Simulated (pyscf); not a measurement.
## Substitution at C: H₂C=N–CH₃ + methyl (CH₃•) -> H₂C=N• + ethane (H₃C–CH₃)

Gas phase, doublet surface, charge 0. Bonds broken: N2–C3. Bonds formed: C3–C9. Structures and frequencies: ωB97X-D3(BJ)/def2-SVP in PySCF.

Transition state (Å):

```xyz
12

C     -2.3167    -1.6494     0.0228
N     -1.0672    -1.5627    -0.0964
C     -0.4320     0.1379     0.2135
H     -2.9934    -0.8097     0.2837
H     -2.8028    -2.6289    -0.1401
H     -1.4241     0.5591     0.3859
H      0.1706    -0.2129     1.0517
H      0.0182     0.1797    -0.7786
C      0.2542     1.9874     0.5549
H     -0.2104     2.6207    -0.2110
H     -0.0637     2.2373     1.5748
H      1.3429     1.9082     0.4485
```

One imaginary mode, 1319i cm⁻¹; descent along it reached the two sides named.

| bond | change | reactant side (Å) | saddle | product side |
|---|---|---|---|---|
| N2–C3 | breaks | 1.447 | 1.842 | 3.5 |
| C3–C9 | forms | 3.5 | 2.002 | 1.527 |

Electronic energies relative to the separated reactants (kJ/mol):

```json
[
 {"level": "ωB97X-D3(BJ)/def2-TZVP", "barrier": "176.4", "reaction energy": "-83.2", "reverse barrier": "259.6"},
 {"level": "PBE/def2-TZVP", "barrier": "133.3", "reaction energy": "-76.0", "reverse barrier": "209.3"},
 {"level": "r²SCAN/def2-TZVP", "barrier": "150.3", "reaction energy": "-74.1", "reverse barrier": "224.4"},
 {"level": "B3LYP-D3(BJ)/def2-TZVP", "barrier": "156.1", "reaction energy": "-77.8", "reverse barrier": "233.9"},
 {"level": "PBE0-D3(BJ)/def2-TZVP", "barrier": "160.7", "reaction energy": "-76.8", "reverse barrier": "237.5"},
 {"level": "M06-2X/def2-TZVP", "barrier": "172.4", "reaction energy": "-72.3", "reverse barrier": "244.7"},
 {"level": "ωB97M-D3(BJ)/def2-TZVP", "barrier": "174.2", "reaction energy": "-80.4", "reverse barrier": "254.6"},
 {"level": "HF/def2-TZVP", "barrier": "243.4", "reaction energy": "-98.2", "reverse barrier": "341.6"}
]
```

With ωB97M-D3(BJ)/def2-TZVP energies and thermal terms (ideal gas, 1 atm, RRHO with modes under 100 cm⁻¹ raised to 100, one conformer, R ln 2 for chiral ones without a mode under 150 cm⁻¹), in kJ/mol:

| T (K) | ΔH‡ | ΔG‡ | ΔH | ΔG |
|---|---|---|---|---|
| 298 | 177.4 | 216.6 | -76.1 | -74.9 |
| 600 | 179.0 | 255.8 | -78.3 | -72.7 |
| 900 | 181.5 | 293.7 | -79.5 | -69.6 |
| 1200 | 184.0 | 330.7 | -80.0 | -66.2 |

From the product side, HC≡N + H• + H₃C–CH₃ lies, by one bond made or cut, 120.9 kJ/mol under this saddle at ωB97M-D3(BJ)/def2-TZVP. The same reactants can also add to give H₃C–CH₂–N•–CH₃ (no saddle found, so its barrier is unknown; reaction energy -119.6 kJ/mol at ωB97M-D3(BJ)/def2-TZVP, against -80.4 kJ/mol for the substitution). H₂C=N–CH₃ lies 38.0 kJ/mol over its isomer H₃C–CH=NH (electronic energy, ωB97M-D3(BJ)/def2-TZVP). One saddle was located; it need not be the lowest between these sides. The angle at the attacked C is 180°.
